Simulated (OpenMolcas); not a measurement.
# A workflow on SiH2O (oxosilane)

Wanted: the energy (HF/ANO-RCC-MB), then the energy (CASSCF(2,2)/ANO-RCC-VDZP), then an energy scan (CASPT2(2,2)/ANO-RCC-VDZP), then the energy along one coordinate (SC-NEVPT2(2,2)/ANO-RCC-VDZP), then the energy along one coordinate (MC-PDFT[tPBE](2,2)/ANO-RCC-VDZP) of SiH2O (oxosilane). 

The results are computed with OpenMolcas 26.06.

### 1 The molecule

SiH2O has 4 atoms, charge 0, and is taken as a singlet. SMILES: `O=[SiH2]`. The shape is that of a PBE0-D4/def2-TZVP optimisation.

Bond lengths: O1–Si2 1.516 Å, Si2–H3 1.485 Å, Si2–H4 1.486 Å. Angles: O1–Si2–H3 124.0°, O1–Si2–H4 124.0°, H3–Si2–H4 111.9°.

### 2 The energy at HF/ANO-RCC-MB (DKH2) (run 1)

File mol.xyz:

```xyz
4

O     -0.283200     0.413500     1.469500
Si    -0.006700     0.009800     0.034900
H      0.439900    -1.346000    -0.376200
H     -0.150000     0.922700    -1.128300
```

File step1.inp:

```
>>> EXPORT MOLCAS_PRINT=2
&GATEWAY
Coord=mol.xyz
Basis=ANO-RCC-MB
Group=NoSym
&SEWARD
&SCF
PrOrbitals=0
&LOCALISATION
Occupied
Freeze
Pipek-Mezey
&LOCALISATION
FileOrb=$Project.LocOrb
Virtual
Pipek-Mezey
```

Run with:

```sh
$ export MOLCAS_MEM=1860
$ pymolcas step1.inp > step1.log
```

The program printed, shortened:

```text
--- Start Module: gateway ---
[...]
--- Stop Module: gateway /rc=_RC_ALL_IS_WELL_ ---
[...]
      Basis functions           16
[...]
       Convergence after  11 Iterations
[...]
::    Total SCF energy                               -365.4154694279
[...]
      Total spin, S                                     0.0000000000
[...]
      Total electronic charge=   24.000000
      Total            charge=   -0.000000
[...]
      Dipole Moment (debye):
      Origin of the operator (angstrom)=   -0.0962    0.1405    0.4994
                   X=  5.6174E-01               Y= -8.2013E-01               Z= -2.9143E+00           Total=  3.0792E+00
      Quadrupole Moment (debye*angstrom):
[...]
--- Start Module: localisation ---
[...]
--- Stop Module: localisation /rc=_RC_ALL_IS_WELL_ ---
--- Start Module: localisation ---
[...]
--- Stop Module: localisation /rc=_RC_ALL_IS_WELL_ ---
[...]
```

Run time: 3.3 s. Hardware: 1 thread of Intel Xeon Platinum 8259CL at 2.50GHz (Skylake/Cascade Lake), shared host; peak memory 0.37 GiB.

### 3 A single-point energy at CASSCF(2,2)/ANO-RCC-VDZP (DKH2) (run 2)

mol.xyz is that of step 2.

File step2.input:

```
* H2OSi CASSCF

&GATEWAY
  COORD=mol.xyz
  BASIS=ANO-RCC-MB
  GROUP=NoSym

&SEWARD

&RASSCF
  FILEORB=$CurrDir/step1.LocOrb
  ALTER=2
  1 8 12
  1 13 16
  SPIN=1
  NACTEL=2 0 0
  INACTIVE=11
  RAS2=2
  ORBLISTING=Nothing
>>> COPY $Project.RunFile RUNFIL1
>>> COPY $Project.RasOrb INPORB

&GATEWAY
  COORD=mol.xyz
  BASIS=ANO-RCC-VDZP
  GROUP=NoSym

&SEWARD
>>> COPY $Project.RunFile RUNFIL2

&EXPBAS

&RASSCF
  FILEORB=$Project.ExpOrb
  SPIN=1
  NACTEL=2 0 0
  INACTIVE=11
  RAS2=2
  ORBLISTING=Nothing
```

Run with:

```sh
$ export MOLCAS_MEM=1860
$ pymolcas step2.input > step2.log
```

The program printed, shortened:

```text
--- Start Module: gateway ---
[...]
      Basis functions           16
[...]
      Number of active orbitals                  2
[...]
      Spin quantum number                      0.0
[...]
      Active orbitals                            2
[...]
      Number of CSFs                             3
[...]
      Number of root(s) required                 1
[...]
      Convergence after 11 iterations
[...]
      printout of CI-coefficients larger than  0.05 for root  1
      energy=    -365.430015
      conf/sym  11     Coeff  Weight
             1  20   0.99334 0.98672
             3  02  -0.11525 0.01328
      Natural orbitals and occupation numbers for root  1
      sym 1:   1.973436   0.026564
      ************************************************************************************************************************
      *                                                    Final results                                                     *
[...]
::    RASSCF root number  1 Total energy:   -365.43001483
[...]
      Basis functions           42
[...]
      Convergence after 20 iterations
[...]
::    RASSCF root number  1 Total energy:   -365.64382127
[...]
      Total electronic charge=   24.000000
      Total            charge=   -0.000000
[...]
```

Run time: 7.5 s. Hardware: 1 thread of Intel Xeon Platinum 8259CL at 2.50GHz (Skylake/Cascade Lake), shared host; peak memory 0.38 GiB.

### 4 The energy along one coordinate at CASPT2(2,2)/ANO-RCC-VDZP (DKH2, ipea shift 0.25 Eh, pt2 variant SS) (run 3)

File step3.inp:

```
* H2OSi CASPT2
>>> EXPORT MOLCAS_PRINT=2
>>> COPY $CurrDir/step2.RasOrb $Project.RasOrb
>>> ForEach K in (1, 2, 3, 4, 5, 6, 7, 8, 9)

&GATEWAY
 Coord=$CurrDir/point$K.xyz
 Basis=ANO-RCC-VDZP
 Group=NoSym

&SEWARD

&RASSCF
 FileOrb=$Project.RasOrb
 Spin=1
 Nactel=2 0 0
 Inactive=11
 Ras2=2
 OrbListing=Nothing

&CASPT2
 Imaginary=0.2
 Frozen=6
>>> EndDo
```

Run with:

```sh
$ export MOLCAS_MEM=1860
$ pymolcas step3.inp > step3.log
```

The program printed:

```text
--- Start Module: gateway ---

                                              &GATEWAY

                       available to each process: 1.9 GB of memory, 1 thread

++    Symmetry information:
      ---------------------

                    Character Table for C1

                             E
                    a        1  x, y, xy, Rz, z, xz, Ry, yz, Rx, I
--

++    Basis set information:
      ----------------------

      Basis set label: O.ANO-RCC...3S2P1D.

      Electronic valence basis set:
      ------------------
      Associated Effective Charge   8.000000 au
      Associated Actual Charge      8.000000 au
      Nuclear Model: Point charge

      Shell  nPrim  nBasis  Cartesian Spherical Contaminant
         s      14       3        X
         p       9       2        X
         d       4       1                 X

      Basis set label: SI.ANO-RCC...4S3P1D.

      Electronic valence basis set:
      ------------------
      Associated Effective Charge  14.000000 au
      Associated Actual Charge     14.000000 au
      Nuclear Model: Point charge

      Shell  nPrim  nBasis  Cartesian Spherical Contaminant
         s      17       4        X
         p      12       3        X
         d       5       1                 X

      Basis set label: H.ANO-RCC...2S1P.

      Electronic valence basis set:
      ------------------
      Associated Effective Charge   1.000000 au
      Associated Actual Charge      1.000000 au
      Nuclear Model: Point charge

      Shell  nPrim  nBasis  Cartesian Spherical Contaminant
         s       8       2        X
         p       4       1        X
--

++    Molecular structure info:
      -------------------------

                    ************************************************
                    **** Cartesian Coordinates / bohr, angstrom ****
                    ************************************************

     Center  Label                x              y              z                     x              y              z
        1      O1              -0.450815       0.525312       2.699302             -0.238561       0.277983       1.428409
        2      SI2              0.071694      -0.237571      -0.011699              0.037939      -0.125717      -0.006191
        3      H3               0.831291      -2.543571      -0.710915              0.439900      -1.346000      -0.376200
        4      H4              -0.199103       1.487560      -2.209829             -0.105361       0.787183      -1.169391

                    ***************************************
                    *    InterNuclear Distances / bohr    *
                    ***************************************

               1 O1            2 SI2           3 H3            4 H4
    1 O1       0.000000
    2 SI2      2.864356        0.000000
    3 H3       4.763551        2.526564        0.000000
    4 H4       5.008876        2.807344        4.422497        0.000000

                    *******************************************
                    *    InterNuclear Distances / angstrom    *
                    *******************************************

               1 O1            2 SI2           3 H3            4 H4
    1 O1       0.000000
    2 SI2      1.515752        0.000000
    3 H3       2.520763        1.337000        0.000000
    4 H4       2.650583        1.485583        2.340284        0.000000

                    **************************************
                    *    Valence Bond Angles / degree    *
                    **************************************
                          Atom centers                 Phi
                      1 O1       2 SI2      3 H3       124.05
                      1 O1       2 SI2      4 H4       124.04
                      3 H3       2 SI2      4 H4       111.91
--

            Nuclear Potential Energy             53.13203310 au

--- Stop Module: gateway /rc=_RC_ALL_IS_WELL_ ---

--- Start Module: seward ---

                                              &SEWARD

                       available to each process: 1.9 GB of memory, 1 thread

               SEWARD will generate:
                  Multipole Moment integrals up to order  2
                  Kinetic Energy integrals
                  Nuclear Attraction integrals (point charge)
                  One-Electron Hamiltonian integrals
                  Velocity integrals
                  Relativistic Douglas-Kroll-Hess integrals:
                    - Parametrization         : EXP
                    - DKH order of Hamiltonian: 2
                    - DKH order of Properties : 0
                         - multipole moment operators
                         - electric potential operators
                         - contact operators
                  Orbital angular momentum around ( -0.0993   0.0150   0.8677 )
                  Velocity quadrupole around ( -0.0993   0.0150   0.8677 )
                  Atomic mean-field integrals
                  Two-Electron Repulsion integrals

                   Integrals are discarded if absolute value <: 1.00E-14
                   Integral cutoff threshold is set to       <: 1.00E-16

            Nuclear Potential Energy             53.13203310 au

      Basis set specifications :
      Symmetry species         a
      Basis functions           42

--- Stop Module: seward /rc=_RC_ALL_IS_WELL_ ---
--- Module seward spent 2 seconds ---

--- Start Module: rasscf ---

                                              &RASSCF

                       available to each process: 1.9 GB of memory, 1 thread

      Header of the ONEINT file:
      --------------------------

      OrdInt status: non-squared

[... 88 lines left out ...]
      Convergence after 12 iterations
[... 12 lines left out ...]
      conf/sym  11     Coeff  Weight
[... 14 lines left out ...]
      RASSCF energy for state  1                   -365.63322094
[... 42 lines left out ...]
      Dipole Moment (debye):
[... 107 lines left out ...]
      Imaginary shift                            0.20
[... 51 lines left out ...]
      Total energy:            -365.9189841060
[... 262 lines left out ...]
                                         RASSCF iterations: Energy and convergence statistics
[... 21 lines left out ...]
      energy=    -365.643818
[... 11 lines left out ...]
++    Final optimization conditions:
[... 17 lines left out ...]
      Von Neumann Entropy (Root   1) =  0.07981
[... 92 lines left out ...]
 ###    WARNING: User changed nr of frozen orbitals.                         ###
[... 88 lines left out ...]
      Reference energy:        -365.6438175979
[... 195 lines left out ...]
      Nuclear repulsion energy =   51.94554558
[... 89 lines left out ...]
      printout of CI-coefficients larger than  0.05 for root  1
[... 9 lines left out ...]
      *                                                    Final results                                                     *
[... 19 lines left out ...]
::    RASSCF root number  1 Total energy:   -365.63877754
[... 81 lines left out ...]
      Spin density orbitals for root   1 are written to the SPDORB.1 file
[... 98 lines left out ...]
  FINAL CASPT2 RESULT:
[... 30 lines left out ...]
::    CASPT2 Root  1     Total energy:   -365.92367289
[... 253 lines left out ...]
      Note: transformation to natural orbitals
[... 8 lines left out ...]
      Natural orbitals and occupation numbers for root  1
[... 20 lines left out ...]
      Final state energy(ies):
[... 83 lines left out ...]
      Natural orbitals for root   1 are written to the RASORB.1 file
[... 72 lines left out ...]
 Compute H0 matrices for state    1
[... 34 lines left out ...]
      Reference weight:           0.90426
[... 268 lines left out ...]
      Convergence after 11 iterations
[... 12 lines left out ...]
      conf/sym  11     Coeff  Weight
[... 14 lines left out ...]
      RASSCF energy for state  1                   -365.58470181
[... 42 lines left out ...]
      Dipole Moment (debye):
[... 105 lines left out ...]
      Imaginary shift                            0.20
[... 49 lines left out ...]
      Total energy:            -365.8695744360
[... 260 lines left out ...]
                                         RASSCF iterations: Energy and convergence statistics
[... 21 lines left out ...]
      energy=    -365.550294
[... 11 lines left out ...]
++    Final optimization conditions:
[... 17 lines left out ...]
      Von Neumann Entropy (Root   1) =  0.50656
[... 93 lines left out ...]
 ###    WARNING: User changed nr of frozen orbitals.                         ###
[... 87 lines left out ...]
      Reference energy:        -365.5502943785
[... 195 lines left out ...]
      Nuclear repulsion energy =   49.37165663
[... 89 lines left out ...]
      printout of CI-coefficients larger than  0.05 for root  1
[... 9 lines left out ...]
      *                                                    Final results                                                     *
[... 19 lines left out ...]
::    RASSCF root number  1 Total energy:   -365.52609239
[... 82 lines left out ...]
      Spin density orbitals for root   1 are written to the SPDORB.1 file
[... 96 lines left out ...]
  FINAL CASPT2 RESULT:
[... 30 lines left out ...]
::    CASPT2 Root  1     Total energy:   -365.81081785
[... 253 lines left out ...]
      Note: transformation to natural orbitals
[... 8 lines left out ...]
      Natural orbitals and occupation numbers for root  1
[... 20 lines left out ...]
      Final state energy(ies):
[... 84 lines left out ...]
      Natural orbitals for root   1 are written to the RASORB.1 file
[... 72 lines left out ...]
 Compute H0 matrices for state    1
[... 32 lines left out ...]
      Reference weight:           0.90126
[... 268 lines left out ...]
      Convergence after  9 iterations
[... 12 lines left out ...]
      conf/sym  11     Coeff  Weight
[... 14 lines left out ...]
      RASSCF energy for state  1                   -365.51135309
[... 42 lines left out ...]
      Dipole Moment (debye):
[... 17 lines left out ...]
++    Static properties:
      ------------------

      LoProp Charges per center

                   O1       SI2      H3       H4
      Nuclear      8.0000  14.0000   1.0000   1.0000
      Electronic  -8.8378 -13.0521  -1.0009  -1.1093

      Total       -0.8378   0.9479  -0.0009  -0.1093
--

      Natural Bond Order analysis for root number:  1

++    Natural Bond Order analysis
      ---------------------------
      Based on LoProp computed density
      -------------------------------------------------------------------------------------
      Atom A       Atom B       Bond Order
      -------------------------------------------------------------------------------------
      NBO located      0.999 non-bonded electrons on atom O1
      NBO located      0.993 non-bonded electrons on atom O1
      NBO located      0.905 non-bonded electrons on atom O1
      NBO located      0.997 non-bonded electrons on atom SI2
      NBO located      1.000 non-bonded electrons on atom SI2
      NBO located      0.999 non-bonded electrons on atom SI2
      NBO located      0.999 non-bonded electrons on atom SI2
      NBO located      0.999 non-bonded electrons on atom SI2
      The remaining    5.035 electrons are to be considered as diffuse
--

--

      Average orbitals are written to the RASORB file
      Natural orbitals for root   1 are written to the RASORB.1 file
      Spin density orbitals for root   1 are written to the SPDORB.1 file

--- Stop Module: rasscf /rc=_RC_ALL_IS_WELL_ ---
--- Module rasscf spent 1 second ---

--- Start Module: caspt2 ---

                                              &CASPT2

                       available to each process: 1.9 GB of memory, 1 thread

 ###############################################################################
 ###    WARNING: User changed nr of frozen orbitals.                         ###
 ###############################################################################

++    Wave function specifications:
      -----------------------------

      Number of closed shell electrons          10
      Number of electrons in active shells       2
      Max number of holes in RAS1 space          0
      Max number of electrons in RAS3 space      0
      Number of inactive orbitals                5
      Number of active orbitals                  2
      Number of secondary orbitals              29
      Spin quantum number                      0.0
      State symmetry                             1
      Number of CSFs                             3
      Number of CASSCF root(s) available         1
      CASPT2 state passed to geometry opt.       1
      A file JOBMIX will be created
      This is a CASSCF or RASSCF reference function
--

++    Orbital specifications:
      -----------------------

      Symmetry species                           1
                                                 a
      Frozen orbitals                            6
      Inactive orbitals                          5
      Active orbitals                            2
      Secondary orbitals                        29
      Deleted orbitals                           0
      Number of basis functions                 42
--

++    CASPT2 specifications:
      ----------------------

      Type of calculation                        SS-CASPT2
      Fock operator                              state-specific
      IPEA shift                                 0.25
      Real shift                                 0.00
      Imaginary shift                            0.20
      The input orbitals will be transformed to quasi-canonical
--

--------------------------------------------------------------------------------
 Estimated memory requirements:
  POLY3 :                   250070
  RHS:                      261295
  SIGMA :                   267400
  PRPCTL:                        0
 Available workspace:    232490286

++ CASPT2 computation for group   1

********************************************************************************
 Multi-State initialization phase begins for group   1
--------------------------------------------------------------------------------
********************************************************************************
 Compute H0 matrices for state    1
--------------------------------------------------------------------------------
--------------------------------------------------------------------------------
 H0 matrices have been computed.

********************************************************************************
  CASPT2 EQUATION SOLUTION
--------------------------------------------------------------------------------

  Total nr of CASPT2 parameters:
   Before reduction:       23643
   After  reduction:       21543

 Variance of |WF0>:       0.9289729602

 The contributions to the second order correlation energy in atomic units.
-----------------------------------------------------------------------------------------------------------------------------
  IT.      VJTU        VJTI        ATVX        AIVX        VJAI        BVAT        BJAT        BJAI        TOTAL       RNORM
-----------------------------------------------------------------------------------------------------------------------------
   1    -0.000000   -0.000020    0.000000   -0.004532   -0.018002   -0.000048   -0.020478   -0.238034   -0.281114    0.000958
   2    -0.000000   -0.000020    0.000000   -0.004570   -0.018014   -0.000048   -0.020484   -0.238043   -0.281179    0.000106
   3    -0.000000   -0.000020    0.000000   -0.004571   -0.018014   -0.000048   -0.020483   -0.238041   -0.281177    0.000010
-----------------------------------------------------------------------------------------------------------------------------

  FINAL CASPT2 RESULT:

      Reference energy:        -365.5113530913
      E2 (Non-variational):      -0.2811764491
      Shift correction:          -0.0021746070
      E2 (Variational):          -0.2833510561
      Total energy:            -365.7947041474
      Residual norm:              0.0000009595
      Reference weight:           0.90159

      Contributions to the CASPT2 correlation energy
      Active & Virtual Only:         -0.0000479630
      One Inactive Excited:          -0.0250534507
      Two Inactive Excited:          -0.2560750354

++ Denominators, etc.
--------------------------------------------------------------------------------------------------------------
 Report on small energy denominators, large coefficients, and large energy contributions.
CASE  SYMM ACTIVE-MIX  NON-ACTIVE INDICES          DENOMINATOR     RHS VALUE       COEFFICIENT     CONTRIBUTION
BJAIP    1  Se1.014 In1.011 Se1.014 In1.011         1.01035795      0.05405209     -0.05148073     -0.00278264
BJAIP    1  Se1.014 In1.011 Se1.025 In1.011         1.53371024     -0.06807729      0.04364514     -0.00297124
BJAIP    1  Se1.025 In1.011 Se1.025 In1.011         2.05706254      0.06140900     -0.02957321     -0.00181606
[... 5 lines of this table left out ...]
BJAIM    1  Se1.038 In1.010 Se1.038 In1.011         5.54147805      0.16701935     -0.03011249     -0.00502937
--

   (Skipping property calculation,
    use PROP keyword to activate)
--

  Total CASPT2 energies:
::    CASPT2 Root  1     Total energy:   -365.79470415

  A NEW JOBIPH FILE NAMED 'JOBMIX' IS PREPARED.
********************************************************************************
--- Stop Module: caspt2 /rc=_RC_ALL_IS_WELL_ ---

>>> END FOREACH

.##################.
.# Happy landing! #.
.##################.

    Timing: Wall=38.16 User=31.54 System=5.65
```

It took 39 s on 1 thread of Intel Xeon Platinum 8259CL at 2.50GHz (Skylake/Cascade Lake), shared host; peak memory 0.38 GiB.

The scan, from its lowest point:

```csv
H3–Si2 (Å),energy (kJ/mol)
1.337,26.3
1.485,0.0
1.634,14.0
1.857,68.9
2.154,156.1
2.525,245.9
2.971,310.3
3.565,343.3
4.456,352.6
```

(Continued in part 2 of 3.)
